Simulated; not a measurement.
# CH6OSi: molecular dynamics

The plan is to follow the molecule's vibrations and see whether its bonds hold. The start is relaxed first. Runs: 166 steps of 0.25 fs at constant energy, with velocities drawn for 1000 K; 166 steps of 0.5 fs at constant energy, with velocities drawn for 500 K; 166 steps of 0.5 fs under a Langevin thermostat, set from 2000 K to 500 K by a schedule. SMILES of the start: CO[SiH3].

Program: an electronic-structure code. Level of theory: RKS r2SCANh/STO-3G. These are calculated values, not measurements.

### 1 The system as given

Bond lengths: Si1–O2 1.680 Å, O2–C3 1.420 Å, C3–H4 1.110 Å, C3–H5 1.110 Å, C3–H6 1.110 Å, Si1–H7 1.460 Å, Si1–H8 1.459 Å, Si1–H9 1.459 Å. Angles: Si1–O2–C3 125.0°, O2–Si1–H7 109.5°, O2–Si1–H8 109.5°, O2–Si1–H9 109.5°, H7–Si1–H8 109.5°, H7–Si1–H9 109.5°, H8–Si1–H9 109.5°, O2–C3–H4 109.5°, O2–C3–H5 109.5°, O2–C3–H6 109.5°, H4–C3–H5 109.4°, H4–C3–H6 109.4°, H5–C3–H6 109.4°.

Coordinates:

```xyz
9

Si    0.0000    0.0000    0.0000
O     0.0000    0.0000    1.6800
C    -1.1112   -0.3437    2.4945
H    -1.8140   -0.9775    1.9143
H    -0.7584   -0.9037    3.3856
H    -1.6313    0.5809    2.8212
H     1.3768    0.0000   -0.4862
H    -0.6877    1.1914   -0.4862
H    -0.6877   -1.1914   -0.4862
```

### 2 Preparing the start

File input.yaml:

```yaml
crystal:
  periodic: [false, false, false]
  atoms:
    - { symbol: Si, position_ang: [0.0, 0.0, 0.0] }
    - { symbol: O, position_ang: [0.0, 0.0, 1.68] }
    - { symbol: C, position_ang: [-1.1112, -0.3437, 2.4945] }
    - { symbol: H, position_ang: [-1.814, -0.9775, 1.9143] }
    - { symbol: H, position_ang: [-0.7584, -0.9037, 3.3856] }
    - { symbol: H, position_ang: [-1.6313, 0.5809, 2.8212] }
    - { symbol: H, position_ang: [1.3768, 0.0, -0.4862] }
    - { symbol: H, position_ang: [-0.6877, 1.1914, -0.4862] }
    - { symbol: H, position_ang: [-0.6877, -1.1914, -0.4862] }
basis:
  gaussian: { orbitals: STO-3G }
hamiltonian:
  xc: r2scanh
relax:
  f_tol: 0.02
  max_steps: 40
```

Started as:

```bash
$ dft run input.yaml --threads 1 --pin off --max-ram 2048MiB --backend cpu --events-out ev --progress --plain --runs-dir out
```

Log, shortened:

```text
Warning: RAYON_NUM_THREADS=1 ignored (pool sized by the plan → 1); use --threads N
[...]
Functional definition: r2SCANh
[...]
346 factors; integrals over basis functions are off by at most 9.2e-6 eV
[...]
mean field -10924.52107949 eV, -401.4687447651 hartree, gradient 1.3e-5 eV, S^2 0.000000; 0 other end points of the search recorded, 0 dependent functions left out
[...]
reference -10924.52108497 eV, -401.4687449662 hartree; 17, 17 occupied and 8, 8 virtual orbitals, 346 factors
relax step   1: F+E_penalty+E_count = -10924.52107949 eV  Δ(F+E_penalty+E_count) = +0.000e0 eV  max|allowed force component| = 2.315e0 eV/Å  Δτ_max = 0.0000 Å  (20 SCF iters, accepted)
[...]
relax step   6: F+E_penalty+E_count = -10924.84515720 eV  Δ(F+E_penalty+E_count) = -9.353e-4 eV  max|allowed force component| = 2.855e-2 eV/Å  Δτ_max = 0.0349 Å  (23 SCF iters, accepted)
[...]
relax step   7: F+E_penalty+E_count = -10924.84531058 eV  Δ(F+E_penalty+E_count) = -1.534e-4 eV  max|allowed force component| = 5.278e-3 eV/Å  Δτ_max = 0.0085 Å  (18 SCF iters, accepted)
347 factors; integrals over basis functions are off by at most 2.2e-5 eV
[...]
mean field -10924.84531058 eV, -401.4806600377 hartree, gradient 8.9e-6 eV, S^2 0.000000; 1 other end points of the search recorded, 0 dependent functions left out
[...]
reference -10924.84531584 eV, -401.4806602310 hartree; 17, 17 occupied and 8, 8 virtual orbitals, 347 factors
Total energy: -10924.84531584 eV, -401.4806602310 hartree
Atom 0 at    -0.020487    -0.006365     0.062217 Å, force     0.000628    -0.001556     0.004984 eV/Å
Atom 1 at     0.224566    -0.302159     1.739510 Å, force    -0.002467     0.001165    -0.002440 eV/Å
Atom 2 at    -1.063591    -0.372882     2.408419 Å, force     0.002943     0.001039    -0.005278 eV/Å
Atom 3 at    -1.713306    -1.192169     2.032689 Å, force    -0.000028    -0.000778    -0.000021 eV/Å
Atom 4 at    -0.870795    -0.566966     3.478965 Å, force     0.000323    -0.000095     0.003629 eV/Å
Atom 5 at    -1.649552     0.568711     2.340335 Å, force    -0.000741    -0.000651    -0.000459 eV/Å
Atom 6 at     1.296211     0.055866    -0.520189 Å, force    -0.000171    -0.000435    -0.000151 eV/Å
Atom 7 at    -0.725256     1.240106    -0.154157 Å, force     0.000232     0.000663     0.000046 eV/Å
Atom 8 at    -0.791290    -1.068143    -0.550789 Å, force    -0.000718     0.000649    -0.000311 eV/Å
Dipole moment:    -0.186252     0.023974    -0.102180 e Å
```

It took 7.6 s on 1 thread of Intel Xeon 6975P-C (Granite Rapids), shared host; peak memory 0.15 GiB.

Relaxation path:

| step | energy from step 1 (eV) | largest force component (eV/Å) |
| --- | --- | --- |
| 1 | 0.0000 | 2.3147 |
| 2 | -0.2070 | 0.6749 |
| 3 | -0.2591 | 0.3373 |
| 4 | -0.2813 | 0.8530 |
| 5 | -0.3231 | 0.1049 |
| 6 | -0.3241 | 0.0285 |
| 7 | -0.3242 | 0.0053 |

Step 1 is the start.

After: Bond lengths: Si1–O2 1.721 Å, O2–C3 1.453 Å, C3–H4 1.111 Å, C3–H5 1.105 Å, C3–H6 1.111 Å, Si1–H7 1.441 Å, Si1–H8 1.448 Å, Si1–H9 1.448 Å. Angles: Si1–O2–C3 109.3°, O2–Si1–H7 105.7°, O2–Si1–H8 111.3°, O2–Si1–H9 111.2°, H7–Si1–H8 110.3°, H7–Si1–H9 110.3°, H8–Si1–H9 108.0°, O2–C3–H4 113.5°, O2–C3–H5 107.4°, O2–C3–H6 113.5°, H4–C3–H5 107.5°, H4–C3–H6 107.2°, H5–C3–H6 107.5°.

### 3 Run 1

166 steps of 0.25 fs at constant energy, with velocities drawn for 1000 K, from the relaxed start.

File input.yaml:

```yaml
crystal:
  periodic: [false, false, false]
  atoms:
    - { symbol: Si, position_ang: [-0.020487, -0.006365, 0.062217] }
    - { symbol: O, position_ang: [0.224566, -0.302159, 1.73951] }
    - { symbol: C, position_ang: [-1.063591, -0.372882, 2.408419] }
    - { symbol: H, position_ang: [-1.713306, -1.192169, 2.032689] }
    - { symbol: H, position_ang: [-0.870795, -0.566966, 3.478965] }
    - { symbol: H, position_ang: [-1.649552, 0.568711, 2.340335] }
    - { symbol: H, position_ang: [1.296211, 0.055866, -0.520189] }
    - { symbol: H, position_ang: [-0.725256, 1.240106, -0.154157] }
    - { symbol: H, position_ang: [-0.79129, -1.068143, -0.550789] }
basis:
  gaussian: { orbitals: STO-3G }
hamiltonian:
  xc: r2scanh
md:
  timestep: 0.25
  n_steps: 166
  ensemble: nve
  temperature: 1000.0
  initial_velocities: maxwell_boltzmann
  seed: 54742
```

Started as:

```bash
$ dft run input.yaml --threads 1 --pin off --max-ram 2048MiB --backend cpu --events-out ev --progress --plain --runs-dir out
```

Log, shortened:

```text
Warning: RAYON_NUM_THREADS=1 ignored (pool sized by the plan → 1); use --threads N
[...]
[... 1 set-up line as earlier in the session ...]
[...]
354 factors; integrals over basis functions are off by at most 9.6e-6 eV
[...]
mean field -10924.84531588 eV, -401.4806602324 hartree, gradient 1.5e-5 eV, S^2 0.000000; 0 other end points of the search recorded, 0 dependent functions left out
[...]
reference -10924.84532111 eV, -401.4806604248 hartree; 17, 17 occupied and 8, 8 virtual orbitals, 354 factors
md step     0: t =     0.00 fs  T =  1000.0 K  F+E_penalty+E_count = -10924.84531588 eV  E_kin = 0.904820 eV  conserved = -10923.94049589 eV  (20 SCF iters)
[...]
md step    21: t =     5.25 fs  T =   658.2 K  F+E_penalty+E_count = -10924.53551482 eV  E_kin = 0.595514 eV  conserved = -10923.94000071 eV  (18 SCF iters)
[...]
md step    42: t =    10.50 fs  T =   543.4 K  F+E_penalty+E_count = -10924.43147629 eV  E_kin = 0.491644 eV  conserved = -10923.93983217 eV  (21 SCF iters)
[...]
md step    63: t =    15.75 fs  T =   576.6 K  F+E_penalty+E_count = -10924.46157854 eV  E_kin = 0.521735 eV  conserved = -10923.93984359 eV  (25 SCF iters)
[...]
md step    82: t =    20.50 fs  T =   734.3 K  F+E_penalty+E_count = -10924.60459148 eV  E_kin = 0.664426 eV  conserved = -10923.94016577 eV  (26 SCF iters)
md step    83: t =    20.75 fs  T =   702.3 K  F+E_penalty+E_count = -10924.57544787 eV  E_kin = 0.635455 eV  conserved = -10923.93999243 eV  (21 SCF iters)
```

### 4 The output, continued: dynamics from the start

Output, continued, shortened:

```text
md step    84: t =    21.00 fs  T =   664.4 K  F+E_penalty+E_count = -10924.54094376 eV  E_kin = 0.601154 eV  conserved = -10923.93978973 eV  (25 SCF iters)
[...]
md step   104: t =    26.00 fs  T =   647.7 K  F+E_penalty+E_count = -10924.52595720 eV  E_kin = 0.586030 eV  conserved = -10923.93992720 eV  (24 SCF iters)
[...]
md step   124: t =    31.00 fs  T =   509.6 K  F+E_penalty+E_count = -10924.40078308 eV  E_kin = 0.461060 eV  conserved = -10923.93972301 eV  (19 SCF iters)
[...]
md step   144: t =    36.00 fs  T =   454.4 K  F+E_penalty+E_count = -10924.35079091 eV  E_kin = 0.411158 eV  conserved = -10923.93963320 eV  (18 SCF iters)
[...]
md step   164: t =    41.00 fs  T =   661.0 K  F+E_penalty+E_count = -10924.53775065 eV  E_kin = 0.598121 eV  conserved = -10923.93962943 eV  (19 SCF iters)
[...]
Total energy: -10924.49791557 eV, -401.4678935064 hartree
Atom 0 at    -0.014805    -0.015181     0.052668 Å, force    -1.724754    -0.049518    -0.385405 eV/Å
Atom 1 at     0.171744    -0.086539     1.755365 Å, force     0.258190     0.249253     0.315515 eV/Å
Atom 2 at    -1.019133    -0.561419     2.410044 Å, force    -1.259049     3.466387    -0.108745 eV/Å
Atom 3 at    -1.365415    -1.483071     2.020067 Å, force    -0.791875    -2.079954    -0.490030 eV/Å
Atom 4 at    -0.824913    -0.636004     3.478427 Å, force     0.290898    -0.354767     0.626085 eV/Å
Atom 5 at    -1.909732     0.193111     2.326344 Å, force     1.350809    -1.245453     0.022539 eV/Å
Atom 6 at     0.742679    -1.138282    -0.466081 Å, force    -0.051746     0.194978    -0.317856 eV/Å
Atom 7 at     0.531325     1.270864    -0.333309 Å, force     0.096503    -0.235723    -0.203706 eV/Å
Atom 8 at    -1.477621    -0.099359    -0.403553 Å, force     1.831024     0.054796     0.541604 eV/Å
Dipole moment:    -0.170198    -0.058173    -0.138483 e Å
```

It took 2.4 min on 1 thread of Intel Xeon 6975P-C (Granite Rapids), shared host; peak memory 0.12 GiB.

### 5 Frames and traces

One step in 12; energies are changes from step 0:

| time (fs) | T (K) | potential energy change (meV/atom) | total energy change (meV/atom) |
| --- | --- | --- | --- |
| 0.0 | 1000 | 0.0 | 0.00 |
| 3.0 | 592 | 41.1 | 0.15 |
| 6.0 | 624 | 37.8 | 0.06 |
| 9.0 | 536 | 46.8 | 0.08 |
| 12.0 | 478 | 52.6 | 0.13 |
| 15.0 | 617 | 38.6 | 0.06 |
| 18.0 | 536 | 46.8 | 0.14 |
| 21.0 | 664 | 33.8 | 0.08 |
| 24.0 | 645 | 35.8 | 0.07 |
| 27.0 | 513 | 49.1 | 0.14 |
| 30.0 | 589 | 41.4 | 0.04 |
| 33.0 | 395 | 61.0 | 0.12 |
| 36.0 | 454 | 54.9 | 0.10 |
| 39.0 | 683 | 32.0 | 0.06 |
| 41.5 | 617 | 38.6 | 0.13 |

time (fs), T (K) and a bar:
```
      0.0       1000 ##############################
      1.8        746 #################
      3.5        592 ##########
      5.5        653 #############
      7.2        508 ######
      9.0        536 #######
     10.8        530 #######
     12.8        499 #####
     14.5        615 ###########
     16.2        532 #######
     18.0        536 #######
     19.8        769 ###################
     21.8        551 ########
     23.5        580 #########
     25.2        712 ################
     27.0        513 ######
     28.8        529 #######
     30.8        537 #######
     32.5        391 
     34.2        445 ###
     36.0        454 ###
     38.0        549 ########
     39.8        731 #################
     41.5        617 ###########
```

### 6 Positions and forces

Positions (Å) and forces (eV/Å):

```xyz
9
time_fs=5.2 T=658 dE=0.3098
Si   -0.016    0.013    0.051   -1.141   -2.709    0.546
O     0.247   -0.283    1.760   -1.024    0.239   -0.399
C    -1.086   -0.413    2.402    0.776    0.897   -0.063
H    -1.728   -1.249    1.992    0.556    0.526    0.507
H    -0.864   -0.516    3.484   -0.257   -0.705   -0.175
H    -1.665    0.544    2.361   -0.071   -0.369   -0.392
H     1.284   -0.269   -0.546   -0.377    0.580   -0.061
H    -0.693    1.257   -0.264    0.404    0.143   -0.011
H    -0.989   -1.105   -0.333    1.134    1.397    0.049
9
time_fs=10.5 T=543 dE=0.4138
Si   -0.019    0.013    0.046    1.127    0.179    1.718
O     0.254   -0.259    1.774   -0.879    0.387   -0.383
C    -1.084   -0.434    2.396    0.748    1.873   -0.131
H    -1.676   -1.267    2.019   -0.214   -0.709   -0.516
H    -0.910   -0.613    3.466    0.019    0.045    0.234
H    -1.734    0.492    2.296    0.529   -0.748    0.199
H     1.195   -0.453   -0.591   -0.080    0.535   -0.132
H    -0.560    1.302   -0.371    0.497   -0.060    0.162
H    -1.015   -0.907   -0.138   -1.748   -1.502   -1.151
9
time_fs=15.5 T=595 dE=0.3670
Si   -0.020    0.008    0.054   -2.238   -1.852    0.637
O     0.247   -0.231    1.782   -0.208    0.435   -0.582
C    -1.066   -0.438    2.389   -0.507   -1.856   -0.186
H    -1.614   -1.354    1.972    0.613    1.036    0.122
H    -0.953   -0.701    3.468    0.275    0.703   -0.315
H    -1.765    0.407    2.262   -0.027    0.279    0.281
H     1.099   -0.510   -0.667    0.460   -0.028   -0.061
H    -0.323    1.340   -0.435    0.075    0.048    0.362
H    -1.247   -0.889   -0.175    1.557    1.234   -0.260
9
time_fs=20.8 T=702 dE=0.2699
Si   -0.035   -0.011    0.068    1.598    0.647   -0.654
O     0.238   -0.195    1.780    0.492    0.439   -0.648
C    -1.048   -0.465    2.377   -0.948    1.736   -0.114
H    -1.490   -1.329    1.911   -0.878   -1.163   -0.194
H    -0.930   -0.653    3.445    0.282   -0.142    0.516
H    -1.817    0.382    2.285    0.937   -0.810    0.064
H     1.071   -0.560   -0.734   -0.383   -0.075    0.755
H    -0.054    1.376   -0.405   -0.310   -0.271    0.557
H    -1.232   -0.663   -0.299   -0.790   -0.362   -0.282
9
time_fs=26.0 T=648 dE=0.3194
Si   -0.040   -0.026    0.077   -0.221    1.033   -0.910
O     0.234   -0.152    1.769   -0.149   -0.275   -0.231
C    -1.044   -0.483    2.367    0.286   -1.976    0.362
H    -1.494   -1.433    1.877    0.400    1.278    1.275
H    -0.851   -0.621    3.463   -0.255   -0.410   -0.610
H    -1.778    0.311    2.303   -0.840    0.793   -0.300
H     1.001   -0.651   -0.653    0.571   -0.701   -0.149
H     0.142    1.367   -0.249   -0.268    0.213   -0.042
H    -1.328   -0.464   -0.483    0.476    0.045    0.605
9
time_fs=31.0 T=510 dE=0.4445
Si   -0.041   -0.030    0.077    0.609    0.695   -1.790
O     0.228   -0.116    1.754   -0.976   -1.101    0.552
C    -1.036   -0.515    2.365   -0.190    2.700    0.626
H    -1.491   -1.421    2.022   -0.501   -1.426   -0.917
H    -0.819   -0.676    3.419   -0.096    0.109    0.827
H    -1.830    0.318    2.273    0.948   -1.154    0.294
H     1.003   -0.859   -0.568   -0.683    0.432    0.211
H     0.266    1.382   -0.107   -0.084   -0.251   -0.656
H    -1.377   -0.304   -0.542    0.974   -0.004    0.852
9
time_fs=36.2 T=452 dE=0.4968
Si   -0.035   -0.028    0.064    2.242    1.243    0.470
O     0.207   -0.094    1.748   -0.925   -0.961    0.902
C    -1.028   -0.526    2.379    0.382   -2.907    1.096
H    -1.510   -1.543    2.055    1.117    1.651   -0.019
H    -0.821   -0.701    3.470   -0.083    0.475   -0.610
H    -1.805    0.207    2.289   -1.222    1.109    0.016
H     0.883   -1.005   -0.458    0.009    0.003   -0.542
H     0.377    1.348   -0.120    0.192   -0.150   -0.828
H    -1.313   -0.153   -0.450   -1.712   -0.462   -0.484
9
time_fs=41.5 T=617 dE=0.3474
Si   -0.015   -0.015    0.053   -1.725   -0.050   -0.385
O     0.172   -0.086    1.755    0.258    0.249    0.316
C    -1.019   -0.561    2.410   -1.259    3.466   -0.109
H    -1.365   -1.483    2.020   -0.792   -2.080   -0.490
H    -0.825   -0.636    3.478    0.291   -0.355    0.626
H    -1.910    0.193    2.326    1.351   -1.246    0.022
H     0.743   -1.138   -0.466   -0.052    0.195   -0.318
H     0.531    1.271   -0.333    0.097   -0.236   -0.204
H    -1.478   -0.099   -0.404    1.831    0.055    0.542
```

Reading of run 1. The temperature starts at 1000 K and averages 552 K in the second half, where it ranges from 390 to 731 K. About half is expected from a start at a minimum: kinetic energy passes into potential energy until both shares match. The total energy strays from its start by at most 0.17 meV/atom, 0.3 % of the mean kinetic energy, which is good for a step of 0.25 fs. No bond forms or breaks.

### 7 Run 2

166 steps of 0.5 fs at constant energy, with velocities drawn for 500 K, starting from the last frame of an earlier run, with new velocities.

File input.yaml:

```yaml
crystal:
  periodic: [false, false, false]
  atoms:
    - { symbol: Si, position_ang: [-0.014805, -0.015181, 0.052668] }
    - { symbol: O, position_ang: [0.171744, -0.086539, 1.755365] }
    - { symbol: C, position_ang: [-1.019133, -0.561419, 2.410044] }
    - { symbol: H, position_ang: [-1.365415, -1.483071, 2.020067] }
    - { symbol: H, position_ang: [-0.824913, -0.636004, 3.478427] }
    - { symbol: H, position_ang: [-1.909732, 0.193111, 2.326344] }
    - { symbol: H, position_ang: [0.742679, -1.138282, -0.466081] }
    - { symbol: H, position_ang: [0.531325, 1.270864, -0.333309] }
    - { symbol: H, position_ang: [-1.477621, -0.099359, -0.403553] }
basis:
  gaussian: { orbitals: STO-3G }
hamiltonian:
  xc: r2scanh
md:
  timestep: 0.5
  n_steps: 166
  ensemble: nve
  temperature: 500.0
  initial_velocities: maxwell_boltzmann
  seed: 310888
```

Started as:

```bash
$ dft run input.yaml --threads 1 --pin off --max-ram 2048MiB --backend cpu --events-out ev --progress --plain --runs-dir out
```

Log, shortened:

```text
Warning: RAYON_NUM_THREADS=1 ignored (pool sized by the plan → 1); use --threads N
[...]
[... 1 set-up line as earlier in the session ...]
[...]
353 factors; integrals over basis functions are off by at most 8.7e-6 eV
[...]
mean field -10924.49791182 eV, -401.4678933688 hartree, gradient 1.5e-5 eV, S^2 0.000000; 0 other end points of the search recorded, 0 dependent functions left out
[...]
reference -10924.49791718 eV, -401.4678935656 hartree; 17, 17 occupied and 8, 8 virtual orbitals, 353 factors
md step     0: t =     0.00 fs  T =   500.0 K  F+E_penalty+E_count = -10924.49791182 eV  E_kin = 0.452410 eV  conserved = -10924.04550183 eV  (20 SCF iters)
[...]
md step    21: t =    10.50 fs  T =   265.4 K  F+E_penalty+E_count = -10924.28435589 eV  E_kin = 0.240123 eV  conserved = -10924.04423253 eV  (25 SCF iters)
[...]
md step    42: t =    21.00 fs  T =   491.5 K  F+E_penalty+E_count = -10924.49053949 eV  E_kin = 0.444744 eV  conserved = -10924.04579545 eV  (24 SCF iters)
[...]
md step    63: t =    31.50 fs  T =   577.5 K  F+E_penalty+E_count = -10924.56975739 eV  E_kin = 0.522507 eV  conserved = -10924.04725065 eV  (24 SCF iters)
[...]
md step    82: t =    41.00 fs  T =   422.9 K  F+E_penalty+E_count = -10924.42842237 eV  E_kin = 0.382689 eV  conserved = -10924.04573374 eV  (24 SCF iters)
md step    83: t =    41.50 fs  T =   453.1 K  F+E_penalty+E_count = -10924.45636802 eV  E_kin = 0.410005 eV  conserved = -10924.04636281 eV  (24 SCF iters)
```

### 8 More of the same log: dynamics from the last frame of an earlier run

The log, continued, shortened:

```text
md step    84: t =    42.00 fs  T =   470.6 K  F+E_penalty+E_count = -10924.47274624 eV  E_kin = 0.425771 eV  conserved = -10924.04697521 eV  (24 SCF iters)
[...]
md step   104: t =    52.00 fs  T =   534.2 K  F+E_penalty+E_count = -10924.53195850 eV  E_kin = 0.483369 eV  conserved = -10924.04858973 eV  (25 SCF iters)
[...]
md step   124: t =    62.00 fs  T =   653.6 K  F+E_penalty+E_count = -10924.63956058 eV  E_kin = 0.591393 eV  conserved = -10924.04816805 eV  (26 SCF iters)
[...]
md step   144: t =    72.00 fs  T =   539.8 K  F+E_penalty+E_count = -10924.53619185 eV  E_kin = 0.488416 eV  conserved = -10924.04777565 eV  (25 SCF iters)
[...]
md step   164: t =    82.00 fs  T =   532.2 K  F+E_penalty+E_count = -10924.52939489 eV  E_kin = 0.481561 eV  conserved = -10924.04783353 eV  (24 SCF iters)
[...]
Total energy: -10924.48173502 eV, -401.4672988822 hartree
Atom 0 at    -0.027658    -0.029050     0.066957 Å, force    -0.233557     1.309203     1.109057 eV/Å
Atom 1 at     0.113444     0.071369     1.762258 Å, force     0.564889     0.203723     0.762467 eV/Å
Atom 2 at    -0.952487    -0.681362     2.355233 Å, force     1.053901    -1.483072     1.100206 eV/Å
Atom 3 at    -0.736998    -1.797637     2.337322 Å, force    -0.470761     0.777539    -0.224146 eV/Å
Atom 4 at    -1.077685    -0.443294     3.432487 Å, force     0.224537     0.328896    -0.201550 eV/Å
Atom 5 at    -1.886860    -0.482436     1.868629 Å, force    -1.637878    -0.090217    -0.465836 eV/Å
Atom 6 at    -0.435015    -1.345415    -0.282400 Å, force    -0.123456    -0.505011    -0.703095 eV/Å
Atom 7 at     1.244318     0.439179    -0.294354 Å, force     1.117220    -0.164289    -0.886949 eV/Å
Atom 8 at    -0.922113     1.046152    -0.294213 Å, force    -0.494894    -0.376772    -0.490154 eV/Å
Dipole moment:    -0.164051    -0.168726    -0.221749 e Å
```

Run time: 2.5 min. Hardware: 1 thread of Intel Xeon 6975P-C (Granite Rapids), shared host; peak memory 0.12 GiB.

(Continued in part 2 of 2.)
